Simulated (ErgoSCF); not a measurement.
# HS− (SMILES [SH-]) at 6 levels

Wanted: a comparison of 6 runs (HF/3-21G, HF/def2-SVP, HF/Huz-III, B3LYP/6-31G*, PBE0/cc-pVDZ, PBE0/def2-SVP) of HS−. 

Program for the calculation: ErgoSCF 3.8.

## 1. The structure to begin with

HS− has 2 atoms, charge -1, and is taken as a singlet. As SMILES, `[SH-]`. The shape is that of a PBE0-D4/def2-TZVPD optimisation.

Bond lengths: S1–H2 1.346 Å.

## 2. The energy at HF/3-21G (run 1)

Input file run.inp:

```
set_nthreads(1)
scf.output_mulliken_pop = 1
scf.use_diagonalization = 1
basis = "3-21G"
charge = -1
tmpdir = "."
scf.max_number_of_iterations = 120
molecule_inline Angstrom
S  0.574700 -0.187900 0.295500
H  -0.574700 0.187900 -0.295500
EOF
run "HF"
```

The basis set 3-21G is read from a file made from the Basis Set Exchange's data (not shown).

Started as:

```
ergo < run.inp
```

What it wrote:

```text
[...]
INSC SCF_general constructor, number of basis functions: 15
[...]
INSC Energy   1 =       -305.08511183028
[...]
INDE E_LUMO =          0.47642802525
[...]
INSC Energy   9 =       -396.14830811225  ( diff     -0.000000000043656 )
[...]
RESC CONVERGED after   9 iterations.
RESC FINAL ENERGY:       -396.14830811225
[...]
INSC SCF: dipole_moment_x [atomic units] =      -1.29694223
INSC SCF: dipole_moment_y [atomic units] =       0.42403940
INSC SCF: dipole_moment_z [atomic units] =      -0.66686346
[...]
```

Wall time 0.5 s (1 thread of Arm Neoverse V1, shared host); peak memory 0.26 GiB.

## 3. The energy at HF/def2-SVP (run 2)

Input file geom.xyz:

```xyz
2
HS
S      0.574700    -0.187900     0.295500
H     -0.574700     0.187900    -0.295500
```

Input file input.ego:

```
# HS
set_nthreads(1)
molecule "geom.xyz"
scf.output_mulliken_pop = 1
basis = "def2-SVP"
scf.use_diagonalization = 1
charge = -1
scf.max_number_of_iterations = 120
tmpdir = "."
run "HF"
```

The basis set def2-SVP is read from a file made from the Basis Set Exchange's data (not shown).

Started as:

```
ergo < input.ego
```

What it wrote:

```text
[...]
INSC SCF_general constructor, number of basis functions: 23
[...]
INSC Energy   1 =       -226.54301497200
[...]
INDE E_LUMO =          0.44254137208
[...]
INSC Energy  12 =       -397.96872557756  ( diff     -0.000000000009834 )
[...]
RESC CONVERGED after  12 iterations.
RESC FINAL ENERGY:       -397.96872557756
[...]
INSC SCF: dipole_moment_x [atomic units] =      -1.15955072
INSC SCF: dipole_moment_y [atomic units] =       0.37911881
INSC SCF: dipole_moment_z [atomic units] =      -0.59621931
[...]
```

Wall time 0.95 s (1 thread of Arm Neoverse V1, shared host); peak memory 0.26 GiB.

## 4. The energy at HF/Huz-III (Cartesian functions) (run 3)

Input file input.xyz:

```xyz
2
HS
S      0.574700    -0.187900     0.295500
H     -0.574700     0.187900    -0.295500
```

Input file input.ego:

```
# HS
set_nthreads("env")
molecule "input.xyz"
spin_polarization = 0
tmpdir = "."
use_6_d_functions = 1
scf.output_mulliken_pop = 1
scf.max_number_of_iterations = 150
scf.use_diagonalization = 1
basis = "Huz-III"
charge = -1
run "HF"
```

Started as:

```
ergo input.ego
```

What it wrote:

```text
[...]
INMA  use_6_d_functions := 1
[...]
INSC Energy   1 =         19.03536055090
[...]
INDE E_LUMO =          0.34798217370
[...]
INSC Energy  13 =       -398.10877822993  ( diff     -0.000000000003297 )
[...]
RESC CONVERGED after  13 iterations.
RESC FINAL ENERGY:       -398.10877822993
[...]
INSC SCF: dipole_moment_x [atomic units] =      -1.10607021
INSC SCF: dipole_moment_y [atomic units] =       0.36163320
INSC SCF: dipole_moment_z [atomic units] =      -0.56872083
[...]
```

Run time: 3.3 s. Hardware: 1 thread of Arm Neoverse V1, shared host; peak memory 0.26 GiB.

Runs 4 to 5 aren't shown in full; the table further down has their settings and results.

## 5. The energy at PBE0/def2-SVP (run 6)

geom.xyz: that of step 3 with these lines changed.

```diff
@@ -1,3 +1,3 @@
 2
-HS
+
 S      0.574700    -0.187900     0.295500
```

Input file job.ego:

```
set_nthreads("env")
molecule "geom.xyz"
scf.output_mulliken_pop = 1
tmpdir = "."
XC.angint = 41
scf.max_number_of_iterations = 120
charge = -1
XC.radint = 1e-11
scf.use_diagonalization = 1
XC.sparse_mode = 0
basis = "def2-SVP"
run "PBE0"
```

The basis set def2-SVP is read from a file made from the Basis Set Exchange's data (not shown).

Started as:

```
ergo job.ego
```

What it wrote:

```text
[...]
INDF Weighted mixed functional:
[...]
INSC Energy   1 =       -230.59346346977
[...]
INDE E_LUMO =          0.32043209308
[...]
INSC Energy  11 =       -398.52054709634  ( diff     -0.000000000005230 )
[...]
RESC CONVERGED after  11 iterations.
RESC FINAL ENERGY:       -398.52054709634
[...]
INSC SCF: dipole_moment_x [atomic units] =      -1.16781439
INSC SCF: dipole_moment_y [atomic units] =       0.38182050
INSC SCF: dipole_moment_z [atomic units] =      -0.60046797
[...]
```

Wall time 1.4 s (1 thread of Arm Neoverse V1, shared host); peak memory 0.26 GiB.

## 6. All runs side by side

```csv
run,level,Cartesian functions,SCF iteration cap,integration grid,energy (Eh),wall time
1,HF/3-21G,no,120,–,-396.148308,0.5 s
2,HF/def2-SVP,no,120,–,-397.968726,0.95 s
3,HF/Huz-III (Cartesian functions),yes,150,–,-398.108778,3.3 s
4,B3LYP/6-31G* (spherical functions),no,120,Turbo,-398.803139,1.4 s
5,PBE0/cc-pVDZ,no,120,Turbo,-398.659443,3.3 s
6,PBE0/def2-SVP,no,120,Turbo,-398.520547,1.4 s
```

## 7. Outcome

| quantity | value |
| --- | --- |
| run 6: total energy | -398.52055 Eh |

In words: Totals of different functionals can't be ranked against each other. All runs together took 11 s, the longest 3.3 s.
